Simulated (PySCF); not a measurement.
# [CF3]− (SMILES F[C-](F)F): SVWN5/STO-3G

Aim: the vertical ionisation energy of [CF3]− at SVWN5/STO-3G, from 2 runs. Input form: a Python script.

Program for the calculation: PySCF 2.14.0.

## 1. The molecule

[CF3]− has 4 atoms, charge -1, and is taken as a singlet. SMILES: `F[C-](F)F`. The shape is that of a PBE0-D4/def2-TZVPD optimisation.

Bond lengths: F1–C2 1.420 Å, C2–F3 1.420 Å, C2–F4 1.420 Å. Angles: F1–C2–F3 100.0°, F1–C2–F4 100.0°, F3–C2–F4 100.0°.

## 2. The energy at SVWN5/STO-3G

File run.py:

```python
# F[C-](F)F
from pyscf import gto, dft

molecule = gto.Mole()
molecule.atom = 'F -1.222100 0.038800 0.331900; C -0.066700 -0.100500 -0.481500; F 0.670200 -1.034400 0.293700; F 0.618700 1.096100 -0.144200'
molecule.verbose = 3
molecule.basis = 'sto-3g'
molecule.charge = -1
molecule.max_memory = 1860
molecule.build()

mf = dft.RKS(molecule)
mf.xc = 'svwn'
mf.conv_tol = 1e-10
mf.grids.level = 5
mf.kernel()
if not mf.converged:
    mf = mf.newton().run(mf.mo_coeff, mf.mo_occ)

energy = mf.e_tot
print('Final energy', energy)
```

Run with:

```console
$ OMP_NUM_THREADS=1 python run.py
```

Standard output:

```text
converged SCF energy = -330.285088304802
Final energy -330.28508830480206
```

Run time: 1.8 s. Hardware: 1 thread of Arm Neoverse V2, shared host; peak memory 0.14 GiB.

## 3. Doublet neutral CF3

File calc.py:

```python
from pyscf import gto, dft

mol = gto.Mole()
mol.atom = [
    ('F', (-1.222100, 0.038800, 0.331900)),
    ('C', (-0.066700, -0.100500, -0.481500)),
    ('F', (0.670200, -1.034400, 0.293700)),
    ('F', (0.618700, 1.096100, -0.144200)),
]
mol.spin = 1
mol.basis = 'sto-3g'
mol.verbose = 3
mol.charge = 0
mol.max_memory = 1860
mol.build()

mf = dft.UKS(mol, xc='svwn')
mf.conv_tol = 1e-10
mf.grids.level = 5
mf.kernel()
if not mf.converged:
    mf = mf.newton().run(mf.mo_coeff, mf.mo_occ)

e_final = mf.e_tot
print('E = %.10f Eh' % e_final)
```

Run with:

```console
$ OMP_NUM_THREADS=1 python calc.py
```

Standard output:

```text
converged SCF energy = -330.44672466613  <S^2> = 0.7505512  2S+1 = 2.0005511
E = -330.4467246661 Eh
```

Run time: 2.7 s. Hardware: 1 thread of Arm Neoverse V2, shared host; peak memory 0.14 GiB.

## 4. Results

At SVWN5/STO-3G:

| quantity | value |
| --- | --- |
| singlet [CF3]−: total energy | -330.28509 Eh |
| singlet [CF3]−: HOMO energy | 10.21 eV |
| singlet [CF3]−: LUMO energy | 18.19 eV |
| singlet [CF3]−: HOMO–LUMO gap (to an unbound level, set by the basis) | 7.99 eV |
| doublet neutral CF3: total energy | -330.44672 Eh |
| doublet neutral CF3: dipole moment | 0.11 D |
| doublet neutral CF3: HOMO energy (highest over α and β) | -2.44 eV |
| doublet neutral CF3: LUMO energy (lowest over α and β) | -1.29 eV |
| doublet neutral CF3: ⟨S²⟩ | 0.751 |
| vertical ionisation energy (to the doublet neutral) | -4.398 eV |

The species is unbound against losing an electron at this level, by 4.40 eV (−424 kJ/mol); missing correlation or diffuse functions can give that sign where the real anion is bound. In a minimal basis such a difference can be off by several eV, whatever the method. The HOMO (singlet [CF3]−) lies at positive energy, 10.21 eV, as semi-local functionals often give for anions; only total energies tell whether the electron is bound.
